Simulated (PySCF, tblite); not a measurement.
# C₆H₁₀: protonation, NMR shifts, electronic excitations

Wanted: protonation, NMR shifts, electronic excitations for C₆H₁₀ (`CC#CCCC`).

Computed with tblite 0.8.0 and PySCF 2.14.0 and routines of our own; the level stands in each step. Atoms count from 0.

## 1. The system as given

16 atoms, charge 0, multiplicity 1; geometry from: start built from the parent or by distance geometry.

## 2. Optimising the geometry with GFN2-xTB

Job settings and geometry (Å):

```
{"job": {"kind": "relax", "xc": "GFN2-xTB", "basis": "xTB"}, "charge": 0, "multiplicity": 1}
C      3.080300    -0.763300     0.417000
C      1.790300    -0.038100     0.198600
C      0.780500     0.527500     0.060400
C     -0.508200     1.265300    -0.164300
C     -1.673600     0.295800    -0.406500
C     -2.070900    -0.532900     0.788900
H      3.591500    -0.883700    -0.538400
H      2.900500    -1.738000     0.859500
H      3.728400    -0.208600     1.098700
H     -0.406800     1.927400    -0.992200
H     -0.734000     1.869800     0.723600
H     -2.549400     0.884600    -0.725300
H     -1.439100    -0.367900    -1.235200
H     -2.923200    -1.154300     0.556000
H     -2.327500     0.128600     1.645200
H     -1.253900    -1.194400     1.127300
```

The run is started by

```sh
$ OMP_NUM_THREADS=1 python redox_run.py task.json out
```

This one command runs all jobs of the session in turn.

What it wrote:

```text
step      E/eV     max force
  0    -486.50577    5.413
  1    -485.95985   11.057
  2    -486.65643    1.316
  3    -486.66903    0.493
  4    -486.67343    0.245
  5    -486.68436    0.292
  6    -486.68709    0.232
  7    -486.68979    0.101
  8    -486.69065    0.084
  9    -486.69148    0.082
 10    -486.69195    0.053
 11    -486.69239    0.051
 12    -486.69273    0.059
 13    -486.69301    0.062
 14    -486.69325    0.042
 15    -486.69349    0.043
 16    -486.69376    0.048
 17    -486.69405    0.059
 18    -486.69434    0.047
 19    -486.69461    0.039
 20    -486.69482    0.040
 21    -486.69497    0.030
 22    -486.69508    0.026
 23    -486.69519    0.028
 24    -486.69530    0.027
 25    -486.69542    0.027
 26    -486.69553    0.026
 27    -486.69564    0.025
 28    -486.69574    0.025
 29    -486.69585    0.028
 30    -486.69598    0.035
 31    -486.69614    0.033
 32    -486.69635    0.036
 33    -486.69658    0.038
 34    -486.69685    0.042
 35    -486.69717    0.049
 36    -486.69753    0.044
 37    -486.69782    0.038
 38    -486.69802    0.025
 39    -486.69816    0.025
 40    -486.69826    0.027
 41    -486.69836    0.022
 42    -486.69843    0.018
 43    -486.69848    0.016
 44    -486.69852    0.017
 45    -486.69856    0.017
 46    -486.69860    0.017
 47    -486.69862    0.010
```

Along the way: (not every step is listed) (the energy doesn't fall at every step)

| step | energy from step 0 (eV) | largest force (eV/Å) |
| --- | --- | --- |
| 0 | 0.0000 | 5.4128 |
| 1 | 0.5459 | 11.0572 |
| 2 | -0.1507 | 1.3158 |
| 3 | -0.1633 | 0.4925 |
| 4 | -0.1677 | 0.2455 |
| 5 | -0.1786 | 0.2920 |
| 6 | -0.1813 | 0.2316 |
| 7 | -0.1840 | 0.1015 |
| 8 | -0.1849 | 0.0837 |
| 11 | -0.1866 | 0.0513 |
| 14 | -0.1875 | 0.0422 |
| 17 | -0.1883 | 0.0590 |
| 20 | -0.1891 | 0.0396 |
| 23 | -0.1894 | 0.0285 |
| 26 | -0.1898 | 0.0261 |
| 29 | -0.1901 | 0.0281 |
| 32 | -0.1906 | 0.0358 |
| 35 | -0.1914 | 0.0485 |
| 38 | -0.1923 | 0.0249 |
| 41 | -0.1926 | 0.0220 |
| 42 | -0.1927 | 0.0182 |
| 43 | -0.1927 | 0.0162 |
| 44 | -0.1927 | 0.0167 |
| 45 | -0.1928 | 0.0171 |
| 46 | -0.1928 | 0.0168 |
| 47 | -0.1929 | 0.0098 |

Close pairs (by a distance rule), those that changed most:

| bond | before (Å) | after (Å) | change (Å) |
| --- | --- | --- | --- |
| C2–C3 | 1.502 | 1.451 | -0.050 |
| C0–C1 | 1.496 | 1.448 | -0.048 |
| C1–C2 | 1.166 | 1.198 | +0.033 |
| C3–H9 | 1.065 | 1.095 | +0.030 |
| C5–H14 | 1.112 | 1.088 | -0.024 |
| C5–H15 | 1.104 | 1.088 | -0.017 |
| C4–C5 | 1.508 | 1.523 | +0.015 |
| C4–H11 | 1.102 | 1.093 | -0.009 |

The end geometry stands in the next job.

## 3. Vibrational analysis with GFN2-xTB

Job settings and geometry (Å):

```
{"job": {"kind": "ir", "xc": "GFN2-xTB", "basis": "xTB"}, "charge": 0, "multiplicity": 1}
C      2.992875    -0.773232     0.426867
C      1.755006    -0.049066     0.225178
C      0.737121     0.560631     0.057027
C     -0.508640     1.272399    -0.162062
C     -1.672790     0.309370    -0.423324
C     -1.986362    -0.540450     0.801156
H      3.506325    -0.907355    -0.525369
H      2.787667    -1.753334     0.857759
H      3.644297    -0.220696     1.104000
H     -0.384913     1.940938    -1.019915
H     -0.729130     1.885797     0.717127
H     -2.554985     0.889576    -0.705450
H     -1.414513    -0.341402    -1.261775
H     -2.778939    -1.252087     0.581331
H     -2.308288     0.086572     1.630343
H     -1.099928    -1.089771     1.110477
```

What it wrote:

```text
mode    cm-1     km/mol
  1     -16.5      0.00
  2      79.7      0.11
  3     121.7      0.77
  4     215.4      2.16
  5     230.9      2.29
  6     271.5      1.10
  7     305.3      0.04
  8     340.9      0.88
  9     482.4      0.42
 10     737.4      1.70
 11     833.7      8.87
 12     890.0      2.06
 13     934.4      4.47
 14    1024.5      5.80
 15    1027.2      7.63
 16    1068.8      0.79
 17    1091.4      5.13
 18    1117.6      0.96
 19    1206.2     29.92
 20    1207.3      2.33
 21    1254.3      0.49
 22    1331.4      0.94
 23    1343.2      2.86
 24    1393.1      1.38
 25    1414.2      2.12
 26    1455.1      0.87
 27    1461.7      4.03
 28    1462.1      4.21
 29    1489.6      0.03
 30    1502.2      2.29
 31    1506.1      1.92
 32    2421.2      1.05
 33    2934.5     35.25
 34    2950.3     27.80
 35    2966.2     75.00
 36    2982.7     42.00
 37    2997.0     30.96
 38    2997.7     30.48
 39    3006.5     35.29
 40    3028.1     59.37
 41    3035.1     51.40
 42    3040.1     25.14
ZPE 365.907  H(298)-E 390.088  G(298)-E 281.023 kJ/mol  S 365.81 J/(mol K)
```

The strongest bands and the atoms that carry them (share of the mass-weighted mode):

| cm⁻¹ | km/mol | atoms |
| --- | --- | --- |
| 2934 | 35.2 | H9 49 %, H10 41 % |
| 2966 | 75.0 | H11 73 %, H12 12 % |
| 2983 | 42.0 | H12 77 %, H11 15 % |
| 2997 | 31.0 | H7 47 %, H6 44 % |
| 2998 | 30.5 | H8 56 %, H6 19 %, H7 16 % |
| 3006 | 35.3 | H8 38 %, H7 31 %, H6 30 % |
| 3028 | 59.4 | H14 83 % |
| 3035 | 51.4 | H13 77 %, H15 12 % |

## 4. Relaxing the molecule at PBE0-D3(BJ)/def2-SVP

The job, as its differences from that of step 3:

```diff
@@ -1,2 +1,2 @@
-{"job": {"kind": "ir", "xc": "GFN2-xTB", "basis": "xTB"}, "charge": 0, "multiplicity": 1}
+{"job": {"xc": "PBE0", "basis": "def2-SVP", "d3": "d3bj", "grid": 1, "kind": "geom"}, "charge": 0, "multiplicity": 1}
 C      2.992875    -0.773232     0.426867
```

What it wrote:

```text
step   0  E = -234.15017911  max force = 0.020362
step   1  E = -234.15216432  max force = 0.002464
step   2  E = -234.15220671  max force = 0.000331
step   3  E = -234.15221798  max force = 0.000514
step   4  E = -234.15221895  max force = 0.000241
optimisation converged
```

It took 30 s on 1 thread of Arm Neoverse V1, shared host; peak memory 0.57 GiB.

Step by step:

| step | energy from step 0 (eV) | largest force component (eV/Å) |
| --- | --- | --- |
| 0 | 0.0000 | 1.0471 |
| 1 | -0.0540 | 0.1267 |
| 2 | -0.0552 | 0.0170 |
| 3 | -0.0555 | 0.0264 |
| 4 | -0.0555 | 0.0124 |

Distances of close pairs at the start and the end, largest changes first:

| bond | before (Å) | after (Å) | change (Å) |
| --- | --- | --- | --- |
| C1–C2 | 1.198 | 1.213 | +0.014 |
| C5–H14 | 1.088 | 1.102 | +0.014 |
| C5–H15 | 1.088 | 1.101 | +0.013 |
| C5–H13 | 1.088 | 1.100 | +0.013 |
| C0–H8 | 1.090 | 1.101 | +0.011 |
| C0–H6 | 1.090 | 1.101 | +0.011 |
| C0–H7 | 1.090 | 1.101 | +0.011 |
| C3–H10 | 1.094 | 1.105 | +0.010 |

The next job starts from the end point, and lists it.

| at the end point | value |
| --- | --- |
| point group (found at 0.08 Å tolerance) | C1 |
| rotational constants (GHz, main isotopes) | 7.782, 1.604, 1.413 |
| dipole moment (D) | 0.15 |

## 5. Harmonic vibrations (C6H10): PBE0-D3(BJ)/def2-SVP

Job settings and geometry (Å):

```
{"job": {"xc": "PBE0", "basis": "def2-SVP", "d3": "d3bj", "grid": 2, "kind": "hessian"}, "charge": 0, "multiplicity": 1}
C      3.032441    -0.745791     0.485440
C      1.784767    -0.035923     0.249314
C      0.748368     0.562541     0.052628
C     -0.512007     1.257280    -0.191043
C     -1.699317     0.317014    -0.428412
C     -2.015453    -0.571939     0.762291
H      3.591852    -0.895659    -0.451403
H      2.850183    -1.738199     0.926824
H      3.683675    -0.188699     1.177266
H     -0.391518     1.924819    -1.061337
H     -0.732626     1.917266     0.667089
H     -2.577973     0.932275    -0.684167
H     -1.487271    -0.304018    -1.314463
H     -2.864739    -1.238625     0.550249
H     -2.274139     0.027208     1.650243
H     -1.149848    -1.198855     1.026245
```

What it wrote:

```text
coarse grid: 12720 points
cycle   1  E = -234.0746962048  dE =  4.289e-01  |g| = 3.715e-01  |ddm| = 4.052e+00
cycle   2  E = -234.0799856268  dE = -5.289e-03  |g| = 3.534e-01  |ddm| = 8.467e-01
cycle   3  E = -234.1145999179  dE = -3.461e-02  |g| = 5.105e-02  |ddm| = 4.259e-01
cycle   4  E = -234.1147821742  dE = -1.823e-04  |g| = 4.305e-02  |ddm| = 8.050e-02
cycle   5  E = -234.1152321589  dE = -4.500e-04  |g| = 9.423e-03  |ddm| = 4.280e-02
cycle   6  E = -234.1152534410  dE = -2.128e-05  |g| = 2.116e-03  |ddm| = 1.073e-02
cycle   7  E = -234.1152546576  dE = -1.217e-06  |g| = 2.210e-04  |ddm| = 2.870e-03
final grid: 120968 points
cycle   8  E = -234.1522061676  dE = -2.563e-05  |g| = 7.109e-03  |ddm| = 2.819e-02
cycle   9  E = -234.1522042194  dE =  1.948e-06  |g| = 7.704e-03  |ddm| = 1.463e-02
cycle  10  E = -234.1522199077  dE = -1.569e-05  |g| = 5.997e-04  |ddm| = 7.708e-03
cycle  11  E = -234.1522199831  dE = -7.546e-08  |g| = 2.907e-04  |ddm| = 8.118e-04
cycle  12  E = -234.1522200023  dE = -1.921e-08  |g| = 9.514e-05  |ddm| = 3.157e-04
cycle  13  E = -234.1522200046  dE = -2.296e-09  |g| = 1.437e-05  |ddm| = 1.011e-04
cycle  14  E = -234.1522200047  dE = -5.252e-11  |g| = 2.690e-06  |ddm| = 2.211e-05
converged SCF energy = -234.1522200047

mode    cm-1
  1     -35.3
  2      86.5
  3     125.9
  4     215.5
  5     245.4
  6     299.2
  7     377.8
  8     411.4
  9     538.0
 10     711.7
 11     810.1
 12     873.0
 13     902.7
 14    1030.8
 15    1031.6
 16    1051.4
 17    1097.5
 18    1116.9
 19    1185.4
 20    1240.3
 21    1282.6
 22    1355.8
 23    1364.1
 24    1393.7
 25    1403.7
 26    1439.5
 27    1445.3
 28    1446.0
 29    1461.0
 30    1468.0
 31    1478.1
 32    2386.7
 33    3045.2
 34    3049.6
 35    3053.4
 36    3062.6
 37    3095.3
 38    3114.3
 39    3140.4
 40    3140.8
 41    3146.2
 42    3156.1
ZPE 372.725  H(298)-E 396.147  G(298)-E 289.247 kJ/mol  S 358.55 J/(mol K)
```

It took 6.3 min on 1 thread of Arm Neoverse V1, shared host; peak memory 2 GiB.

Zero-point energy 372.73 kJ/mol (xTB gave 365.91). The log holds an imaginary mode, so this geometry is no minimum and the value is not that of one.

## 6. Single point (C6H10): wB97X-D3(BJ)/def2-TZVP

Geometry: PBE0-D3(BJ)/def2-SVP.

The job, as its differences from that of step 5:

```diff
@@ -1,2 +1,2 @@
-{"job": {"xc": "PBE0", "basis": "def2-SVP", "d3": "d3bj", "grid": 2, "kind": "hessian"}, "charge": 0, "multiplicity": 1}
+{"job": {"kind": "sp", "xc": "wB97X", "basis": "def2-TZVP", "d3": "d3bj", "grid": 2}, "charge": 0, "multiplicity": 1}
 C      3.032441    -0.745791     0.485440
```

What it wrote:

```text
coarse grid: 12720 points
cycle   1  E = -234.8092357492  dE =  7.394e-01  |g| = 2.925e-01  |ddm| = 2.963e+00
cycle   2  E = -234.8294001761  dE = -2.016e-02  |g| = 1.497e-01  |ddm| = 8.535e-01
cycle   3  E = -234.8346185521  dE = -5.218e-03  |g| = 3.800e-02  |ddm| = 2.005e-01
cycle   4  E = -234.8349997727  dE = -3.812e-04  |g| = 1.102e-02  |ddm| = 6.267e-02
cycle   5  E = -234.8350229149  dE = -2.314e-05  |g| = 5.506e-03  |ddm| = 1.655e-02
cycle   6  E = -234.8350299813  dE = -7.066e-06  |g| = 1.177e-03  |ddm| = 6.200e-03
final grid: 120968 points
cycle   7  E = -234.8162376418  dE = -4.873e-05  |g| = 2.870e-03  |ddm| = 1.102e-01
cycle   8  E = -234.8162385086  dE = -8.668e-07  |g| = 2.175e-03  |ddm| = 9.271e-03
cycle   9  E = -234.8162395016  dE = -9.930e-07  |g| = 5.880e-04  |ddm| = 1.907e-03
cycle  10  E = -234.8162395658  dE = -6.421e-08  |g| = 2.790e-04  |ddm| = 8.371e-04
cycle  11  E = -234.8162395845  dE = -1.862e-08  |g| = 2.184e-05  |ddm| = 3.240e-04
cycle  12  E = -234.8162395847  dE = -1.835e-10  |g| = 8.615e-06  |ddm| = 6.917e-05
converged SCF energy = -234.8162395847
```

It took 14 s on 1 thread of Arm Neoverse V1, shared host; peak memory 1.1 GiB.

## 7. Relaxing the molecule with GFN2-xTB

This step treats C6H11+, `C/[C+]=C\CCC`.

Job settings and geometry (Å):

```
{"job": {"kind": "relax", "xc": "GFN2-xTB", "basis": "xTB"}, "charge": 1, "multiplicity": 1}
C      3.048700    -0.751900     0.480200
C      1.774000    -0.027300     0.226300
C      0.765800     0.554900     0.055800
C     -0.514500     1.271900    -0.211600
C     -1.702500     0.313200    -0.417100
C     -2.026500    -0.573700     0.753500
H      3.592300    -0.889800    -0.462400
H      2.861600    -1.729200     0.931800
H      3.692700    -0.195500     1.176000
H     -0.400900     1.922100    -1.056000
H     -0.739500     1.913300     0.660200
H     -2.586400     0.925600    -0.684300
H     -1.498400    -0.301700    -1.297900
H     -2.857300    -1.240500     0.541400
H     -2.281600     0.044100     1.650800
H     -1.156200    -1.196900     1.047200
H      0.890900     0.347000    -0.971200
```

What it wrote:

```text
step      E/eV     max force
  0    -486.76349    9.721
  1    -486.09368   12.622
  2    -487.24394    3.066
  3    -487.33775    1.754
  4    -487.38929    1.121
  5    -487.51906    1.804
  6    -487.54313    0.900
  7    -487.58597    0.810
  8    -487.61029    1.078
  9    -487.65485    0.863
 10    -487.68248    0.483
 11    -487.70435    0.368
 12    -487.72037    0.388
 13    -487.73711    0.584
 14    -487.75309    0.486
 15    -487.76729    0.266
 16    -487.78187    0.345
 17    -487.80017    0.711
 18    -487.82178    0.926
 19    -487.84272    0.838
 20    -487.86057    0.525
 21    -487.87629    0.271
 22    -487.89011    0.335
 23    -487.90091    0.750
 24    -487.90957    0.490
 25    -487.91595    0.225
 26    -487.92115    0.200
 27    -487.92581    0.395
 28    -487.93345    0.360
 29    -487.93772    0.182
 30    -487.94016    0.125
 31    -487.94211    0.119
 32    -487.94451    0.150
 33    -487.94629    0.089
 34    -487.94730    0.085
 35    -487.94791    0.081
 36    -487.94862    0.069
 37    -487.94964    0.075
 38    -487.95103    0.121
 39    -487.95251    0.143
 40    -487.95381    0.117
 41    -487.95488    0.077
 42    -487.95579    0.078
 43    -487.95659    0.090
 44    -487.95742    0.106
 45    -487.95843    0.104
 46    -487.95965    0.096
 47    -487.96097    0.102
 48    -487.96249    0.121
 49    -487.96465    0.159
 50    -487.96796    0.199
 51    -487.97200    0.194
 52    -487.97613    0.175
 53    -487.97972    0.158
 54    -487.98340    0.178
 55    -487.98685    0.189
 56    -487.99099    0.125
 57    -487.99343    0.130
 58    -487.99513    0.134
 59    -487.99664    0.126
 60    -487.99946    0.120
 61    -488.00081    0.117
 62    -488.00239    0.102
 63    -488.00348    0.062
 64    -488.00451    0.074
 65    -488.00526    0.066
 66    -488.00612    0.083
 67    -488.00677    0.067
 68    -488.00718    0.044
 69    -488.00738    0.037
 70    -488.00752    0.034
 71    -488.00771    0.047
 72    -488.00792    0.044
 73    -488.00802    0.028
 74    -488.00808    0.017
 75    -488.00813    0.015
 76    -488.00819    0.027
 77    -488.00823    0.018
 78    -488.00826    0.013
 79    -488.00829    0.013
 80    -488.00833    0.019
 81    -488.00837    0.027
 82    -488.00840    0.017
 83    -488.00841    0.009
```

Along the way: (not every step is listed) (the energy doesn't fall at every step)

| step | energy from step 0 (eV) | largest force (eV/Å) |
| --- | --- | --- |
| 0 | 0.0000 | 9.7215 |
| 1 | 0.6698 | 12.6215 |
| 2 | -0.4805 | 3.0665 |
| 3 | -0.5743 | 1.7543 |
| 4 | -0.6258 | 1.1210 |
| 5 | -0.7556 | 1.8037 |
| 6 | -0.7796 | 0.9002 |
| 7 | -0.8225 | 0.8100 |
| 8 | -0.8468 | 1.0780 |
| 15 | -1.0038 | 0.2659 |
| 22 | -1.1266 | 0.3346 |
| 29 | -1.1742 | 0.1816 |
| 36 | -1.1851 | 0.0686 |
| 43 | -1.1931 | 0.0904 |
| 50 | -1.2045 | 0.1988 |
| 57 | -1.2299 | 0.1298 |
| 64 | -1.2410 | 0.0739 |
| 71 | -1.2442 | 0.0466 |
| 78 | -1.2448 | 0.0128 |
| 79 | -1.2448 | 0.0125 |
| 80 | -1.2448 | 0.0188 |
| 81 | -1.2449 | 0.0275 |
| 82 | -1.2449 | 0.0172 |
| 83 | -1.2449 | 0.0086 |

Close pairs (by a distance rule), those that changed most:

| bond | before (Å) | after (Å) | change (Å) |
| --- | --- | --- | --- |
| C0–C1 | 1.488 | 1.394 | -0.094 |
| C1–C2 | 1.177 | 1.261 | +0.085 |
| C2–C3 | 1.492 | 1.534 | +0.042 |
| C5–H14 | 1.119 | 1.087 | -0.032 |
| C2–H16 | 1.055 | 1.084 | +0.029 |
| C5–H15 | 1.110 | 1.088 | -0.022 |
| C3–H9 | 1.072 | 1.090 | +0.019 |
| C3–C4 | 1.540 | 1.522 | -0.018 |

The final coordinates are the input of the step that follows.

## 8. Harmonic vibrations with GFN2-xTB

Job settings and geometry (Å):

```
{"job": {"kind": "ir", "xc": "GFN2-xTB", "basis": "xTB"}, "charge": 1, "multiplicity": 1}
C      2.690003    -0.606139     0.792379
C      1.693142    -0.156641    -0.072961
C      0.763379     0.301611    -0.791904
C     -0.373457     1.207931    -0.302616
C     -1.690757     0.445707    -0.308647
C     -1.727459    -0.687238     0.706576
H      3.580943    -0.847440     0.194677
H      2.395966    -1.481705     1.373646
H      3.027598     0.210410     1.443308
H     -0.410766     2.055223    -0.987885
H     -0.144143     1.562109     0.701455
H     -2.465561     1.173992    -0.053282
H     -1.911325     0.065278    -1.307021
H     -2.712677    -1.143526     0.714856
H     -1.517667    -0.317797     1.707486
H     -1.002914    -1.460090     0.457951
H      0.667835     0.063933    -1.845320
```

What it wrote:

```text
mode    cm-1     km/mol
  1     -23.4      6.68
  2      29.7      5.80
  3      92.7      9.52
  4     130.9      6.70
  5     217.7      0.12
  6     293.7      1.84
  7     336.1      6.54
  8     406.3      1.11
  9     428.0      8.90
 10     694.3     26.98
 11     782.7     14.58
 12     824.7     78.41
 13     848.6     31.43
 14     903.0     68.91
 15     925.5     55.68
 16     977.8     46.28
 17     987.9     29.74
 18    1049.6      3.93
 19    1074.2     17.74
 20    1113.4      4.55
 21    1129.8      0.31
 22    1183.6      1.95
 23    1222.1      9.16
 24    1248.7    301.80
 25    1267.9      4.07
 26    1305.0     43.22
 27    1324.0      1.06
 28    1371.2     38.17
 29    1418.5      9.15
 30    1433.8     20.48
 31    1445.5      3.59
 32    1487.7      8.29
 33    1494.0     11.32
 34    1990.1    532.54
 35    2888.8     53.33
 36    2933.1     84.49
 37    2965.7     13.82
 38    2993.0     71.20
 39    2996.6     30.20
 40    2999.6      6.11
 41    3000.0     14.04
 42    3021.3      2.47
 43    3034.4     24.20
 44    3047.9     22.72
 45    3070.6      2.33
ZPE 385.277  H(298)-E 410.581  G(298)-E 299.289 kJ/mol  S 373.28 J/(mol K)
```

The strongest bands and the atoms that carry them (share of the mass-weighted mode):

| cm⁻¹ | km/mol | atoms |
| --- | --- | --- |
| 825 | 78.4 | H11 13 %, C3 12 %, H12 10 % |
| 903 | 68.9 | H9 17 %, C3 14 %, H10 12 % |
| 926 | 55.7 | H13 23 %, C3 21 %, C5 15 %, C4 13 % |
| 1249 | 301.8 | H8 40 %, H6 34 %, C0 10 % |
| 1990 | 532.5 | C1 63 %, C2 31 % |
| 2889 | 53.3 | H6 70 %, H8 22 % |
| 2933 | 84.5 | H8 72 %, H6 23 % |
| 2993 | 71.2 | H16 65 %, H9 18 % |

## 9. Optimising the geometry at PBE0-D3(BJ)/def2-SVP

This step treats C₆H₁₁+, `C/[C+]=C\CCC`.

The job, as its differences from that of step 8:

```diff
@@ -1,2 +1,2 @@
-{"job": {"kind": "ir", "xc": "GFN2-xTB", "basis": "xTB"}, "charge": 1, "multiplicity": 1}
+{"job": {"xc": "PBE0", "basis": "def2-SVP", "d3": "d3bj", "grid": 1, "kind": "geom"}, "charge": 1, "multiplicity": 1}
 C      2.690003    -0.606139     0.792379
```

What it wrote:

```text
step   0  E = -234.45486220  max force = 0.013129
step   1  E = -234.45773776  max force = 0.002219
step   2  E = -234.45785395  max force = 0.000504
step   3  E = -234.45790497  max force = 0.000569
step   4  E = -234.45794470  max force = 0.000600
step   5  E = -234.45797843  max force = 0.000380
step   6  E = -234.45804962  max force = 0.000482
step   7  E = -234.45810719  max force = 0.000497
step   8  E = -234.45814331  max force = 0.000544
step   9  E = -234.45814293  max force = 0.000206
optimisation converged
```

Wall time 69 s (1 thread of Arm Neoverse V1, shared host); peak memory 0.62 GiB.

Along the way:

| step | energy from step 0 (eV) | largest force component (eV/Å) |
| --- | --- | --- |
| 0 | 0.0000 | 0.6751 |
| 1 | -0.0782 | 0.1141 |
| 2 | -0.0814 | 0.0259 |
| 3 | -0.0828 | 0.0293 |
| 4 | -0.0839 | 0.0309 |
| 5 | -0.0848 | 0.0195 |
| 6 | -0.0867 | 0.0248 |
| 7 | -0.0883 | 0.0256 |
| 8 | -0.0893 | 0.0280 |
| 9 | -0.0893 | 0.0106 |

Close pairs (by a distance rule), those that changed most:

| bond | before (Å) | after (Å) | change (Å) |
| --- | --- | --- | --- |
| C2–H16 | 1.084 | 1.105 | +0.021 |
| C0–H6 | 1.100 | 1.119 | +0.019 |
| C5–H14 | 1.087 | 1.102 | +0.014 |
| C5–H15 | 1.088 | 1.102 | +0.014 |
| C1–C2 | 1.261 | 1.275 | +0.013 |
| C0–C1 | 1.394 | 1.408 | +0.013 |
| C5–H13 | 1.086 | 1.099 | +0.013 |
| C3–H9 | 1.090 | 1.102 | +0.012 |

The end geometry stands in the next job.

| at the end point | value |
| --- | --- |
| point group (found at 0.08 Å tolerance) | C1 |
| rotational constants (GHz, main isotopes) | 6.874, 1.748, 1.525 |

[end of part 1 of 3]
